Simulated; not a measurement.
Species: C$_{2}$H (charge 0, doublet). It need not be the lowest isomer of its formula. 
Geometry from a B3LYP-D3(BJ)/def2-TZVP optimisation:
```
C
C 1 1.2000
H 1 1.0642 2 180.00
```
Charge 0, spin multiplicity 2.

Basis-set convergence of Hartree-Fock and CCSD(T) correlation energies (hartree) with the program. Valence correlation only, unless marked. UHF or UKS for open shells. Spin-orbit coupling is left out. No relativistic terms.

The UHF reference is spin-contaminated (<S^2> 0.36 over the pure value in the largest basis). The T1 diagnostic of CCSD in the largest basis is 0.062, which is high, so the coupled-cluster rows are less sure than usual.

```json
[
 {"basis": "cc-pVDZ", "functions": "33", "E(HF)": "-76.15679", "E(corr, CCSD(T))": "-0.24122"},
 {"basis": "cc-pVTZ", "functions": "74", "E(HF)": "-76.17745", "E(corr, CCSD(T))": "-0.28971"},
 {"basis": "cc-pVQZ", "functions": "140", "E(HF)": "-76.18236", "E(corr, CCSD(T))": "-0.30484"}
]
```

Extrapolating the two largest sets (X = 3 and 4) as X^-3: E(corr) = (64·(-0.30484) - 27·(-0.28971))/37 = -0.3159 Eh, an estimate of the basis-set limit. The largest set recovers 96.5 % of it, the smallest 76.4 %.
